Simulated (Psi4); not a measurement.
# HF/cc-pVDZ run of CH7AlSi (SMILES [CH3][AlH][SiH3])

Aim: the vertical singlet–triplet gap of CH7AlSi at HF/cc-pVDZ, from 2 runs. 

The results are computed with Psi4 1.11.

2 further runs of the same task are left out: 2 set aside as unsound or not needed. Runs told in other sessions of the task aren't counted.

**1. Starting point**

The species is CH7AlSi (10 atoms), meant as a singlet with charge 0. As SMILES, `[CH3][AlH][SiH3]`. The shape is that of a PBE0-D4/def2-TZVP optimisation.

Bond lengths: C1–Al2 1.953 Å, Al2–Si3 2.461 Å, C1–H4 1.096 Å, C1–H5 1.092 Å, C1–H6 1.096 Å, Al2–H7 1.593 Å, Si3–H8 1.494 Å, Si3–H9 1.494 Å, Si3–H10 1.490 Å. Some angles: C1–Al2–Si3 120.6°, C1–Al2–H7 118.9°, Si3–Al2–H7 120.4°, Al2–C1–H4 110.5°, Al2–C1–H5 113.7°, Al2–C1–H6 110.2°, Al2–Si3–H8 110.9°, Al2–Si3–H9 110.7°, Al2–Si3–H10 114.1°, H4–C1–H5 108.0°.

**2. Energy and gradient at HF/cc-pVDZ**

Input file input.in:

```
memory 2200 mb

molecule molecule1 {
  0 1
  C     -1.428400     0.967200    -0.792400
  Al     0.409100     0.309500    -0.720900
  Si     1.161700    -1.107300     1.145400
  H     -1.909200     0.659300    -1.727500
  H     -2.050600     0.624100     0.036600
  H     -1.438000     2.063000    -0.790400
  H      1.416900     0.709200    -1.887700
  H      0.334900    -2.347600     1.241000
  H      1.000200    -0.395000     2.448500
  H      2.586600    -1.533600     1.050400
  symmetry c1
  no_reorient
  no_com
}

set {
  basis cc-pVDZ
  puream true
  e_convergence 1e-09
  d_convergence 1e-08
  scf_type pk
}

e, wfn = gradient('hf', return_wfn=True)
oeprop(wfn, 'DIPOLE', 'MULLIKEN_CHARGES', 'QUADRUPOLE')
```

The run is started by

```
$ psi4 input.in input.out -n 1
```

input.out:

```text
[...]
  Running in c1 symmetry.
[...]
  Nuclear repulsion =  127.815678252016312
[...]
  Multiplicity = 1
[...]
  Nalpha       = 20
  Nbeta        = 20
[...]
    Number of basis functions: 85
[...]
   @RHF iter   1:  -572.68185524583987   -8.83111e-01   4.29232e-03 ADIIS/DIIS
[...]
   @RHF iter  10:  -572.77815666778270   -6.36646e-12   4.36136e-09 DIIS
[...]
    Orbital Energies [Eh]
    ---------------------
    Doubly Occupied:
       1A    -68.760306     2A    -58.470899     3A    -11.203274
       4A     -6.111538     5A     -4.888509     6A     -4.217413
       7A     -4.217339     8A     -4.216917     9A     -3.203333
      10A     -3.200453    11A     -3.200308    12A     -0.924208
      13A     -0.708521    14A     -0.548059    15A     -0.541298
      16A     -0.530095    17A     -0.470439    18A     -0.469287
      19A     -0.412685    20A     -0.361054
[...]
  @RHF Final Energy:  -572.77815666778270
   => Energetics <=
    Nuclear Repulsion Energy =            127.8156782520163119
    One-Electron Energy =               -1047.8757979813010479
    Two-Electron Energy =                 347.2819630615019832
    Total Energy =                       -572.7781566677826959
[...]
  -Total Gradient:
     Atom            X                  Y                   Z
    ------   -----------------  -----------------  -----------------
       1        0.005603531969    -0.002444788448     0.000967224211
       2       -0.005494446694    -0.000343913154     0.003535427148
       3       -0.001869421756     0.003401929873    -0.004553187881
       4        0.000812419885     0.000238511873     0.000632644842
       5        0.000938424538     0.000139187224    -0.000671649412
       6        0.000428618467    -0.001017675753    -0.000158884208
       7       -0.000165934771    -0.000118298996     0.000287952819
       8        0.000470189721     0.000635561416     0.000234380546
       9        0.000030194940    -0.000576429579    -0.000566988457
      10       -0.000753576302     0.000085915545     0.000293080397
[...]
 Multipole Moments:
 ------------------------------------------------------------------------------------
     Multipole            Electronic (a.u.)      Nuclear  (a.u.)        Total (a.u.)
 ------------------------------------------------------------------------------------
 L = 1.  Multiply by 2.5417464519 to convert [e a0] to [Debye]
 Dipole X            :        -24.7793128           24.4766776           -0.3026352
 Dipole Y            :         11.3673749          -11.1420142            0.2253607
 Dipole Z            :         -4.5144208            4.3093315           -0.2050894
 Magnitude           :                                                    0.4294615
 L = 2.  Multiply by 1.3450342976 to convert [e a0^2] to [Debye ang]
 Quadrupole XX       :       -219.3906534          189.4087235          -29.9819299
 Quadrupole XY       :        123.7937303         -122.4894031            1.3043272
[...]
  Mulliken Charges: (a.u.)
   Center  Symbol    Alpha    Beta     Spin     Total
       1     C     3.17627  3.17627  0.00000 -0.35253
       2    AL     6.22161  6.22161  0.00000  0.55678
       3    SI     6.91698  6.91698  0.00000  0.16604
       4     H     0.47524  0.47524  0.00000  0.04952
       5     H     0.47575  0.47575  0.00000  0.04850
       6     H     0.47527  0.47527  0.00000  0.04946
       7     H     0.59090  0.59090  0.00000 -0.18181
       8     H     0.55672  0.55672  0.00000 -0.11344
       9     H     0.55677  0.55677  0.00000 -0.11354
      10     H     0.55449  0.55449  0.00000 -0.10898
[...]
```

Wall time 16 s (1 thread of Intel Xeon 6975P-C (Granite Rapids), shared host); peak memory 0.39 GiB.

**3. The triplet**

Input file input.json:

```json
{
  "schema_name": "qcschema_input",
  "schema_version": 1,
  "molecule": {
    "schema_name": "qcschema_molecule",
    "schema_version": 2,
    "symbols": ["C", "Al", "Si", "H", "H", "H", "H", "H", "H", "H"],
    "geometry": [-2.6992848, 1.82774311, -1.49741898, 0.77308696, 0.58487024, -1.36230356, 2.19529484, -2.09249374, 2.1644923, -3.60786512, 1.24589643, -3.26450188, -3.87507239, 1.17937807, 0.06916398, -2.71742617, 3.898505, -1.49363953, 2.67755295, 1.34019377, -3.56723601, 0.63286928, -4.43632105, 2.34515012, 1.89010407, -0.74644182, 4.62699442, 4.88796559, -2.89808398, 1.98496832],
    "molecular_charge": 0,
    "molecular_multiplicity": 3,
    "fix_symmetry": "c1"
  },
  "driver": "gradient",
  "model": {
    "method": "scf",
    "basis": "cc-pVDZ"
  },
  "keywords": {
    "reference": "uhf",
    "puream": true,
    "e_convergence": 1e-09,
    "d_convergence": 1e-08,
    "scf_type": "pk",
    "maxiter": 100,
    "scf_properties": ["MAYER_INDICES", "QUADRUPOLE", "DIPOLE"]
  }
}
```

The run is started by

```
$ psi4 --qcschema input.json -n 1 --memory 2200MB
```

stdout, shortened:

```text
[...]
  Running in c1 symmetry.
[...]
  Nuclear repulsion =  127.815678262455876
[...]
  Multiplicity = 3
[...]
  Nalpha       = 21
  Nbeta        = 19
[...]
    Number of basis functions: 85
[...]
   @UHF iter   1:  -572.52303264820137   -7.24289e-01   4.43531e-03 ADIIS/DIIS
[...]
   @UHF iter  16:  -572.64254856463708   -9.54969e-12   7.78697e-09 DIIS
[...]
   @S^2 Observed:                2.007454998E+00
[...]
  @UHF Final Energy:  -572.64254856463708
   => Energetics <=
    Nuclear Repulsion Energy =            127.8156782624558758
    One-Electron Energy =               -1046.7476728904769061
    Two-Electron Energy =                 346.2894460633839913
    Total Energy =                       -572.6425485646370817
  UHF NO Occupations:
  HONO-2 :   19  A 1.9979880
  HONO-1 :   20  A 1.0000000
  HONO-0 :   21  A 1.0000000
  LUNO+0 :   22  A 0.0020120
  LUNO+1 :   23  A 0.0009113
[...]
 Multipole Moments:
[...]
  -Total Gradient:
     Atom            X                  Y                   Z
    ------   -----------------  -----------------  -----------------
       1        0.014675214643    -0.001276459763    -0.007254421961
       2       -0.001483333161    -0.023399504935     0.039259045822
       3       -0.013596813290     0.028126714710    -0.038209718983
       4       -0.002200398053     0.003623409381    -0.001095176254
       5        0.003546357765    -0.001190425024     0.000191216562
       6       -0.002649745890     0.000912450822    -0.002740759752
       7       -0.007256399186     0.007197089250    -0.007810731868
       8        0.003545888879    -0.003143498547     0.003937463256
       9        0.003225310002    -0.003630975245     0.003296987616
      10        0.002193918291    -0.007218800653     0.010426095556
[...]
```

It took 17 s on 1 thread of Intel Xeon 6975P-C (Granite Rapids), shared host; peak memory 0.39 GiB.

**4. Results**

At HF/cc-pVDZ:

| quantity | value |
| --- | --- |
| singlet: total energy | -572.77816 Eh |
| singlet: dipole moment | 1.09 D |
| singlet: HOMO energy | -9.82 eV |
| singlet: LUMO energy | 1.05 eV |
| singlet: HOMO–LUMO gap | 10.88 eV |
| singlet: largest force on an atom | 0.336 eV/Å |
| triplet: total energy | -572.64255 Eh |
| triplet: dipole moment | 2.36 D |
| triplet: HOMO energy (highest over α and β) | -5.75 eV |
| triplet: LUMO energy (lowest over α and β) | -1.79 eV |
| triplet: ⟨S²⟩ | 2.007 |
| triplet: largest force on an atom | 2.538 eV/Å |
| vertical energy of the triplet above the singlet | 3.690 eV |

**Reading.** At this shape the triplet lies 3.69 eV (356 kJ/mol) above the singlet. The largest force (singlet) is 0.34 eV/Å: the shape isn't a stationary point for this species at this level. With no_com the log's rotational constants are taken about the origin, not the centre of mass, so they aren't the molecule's.
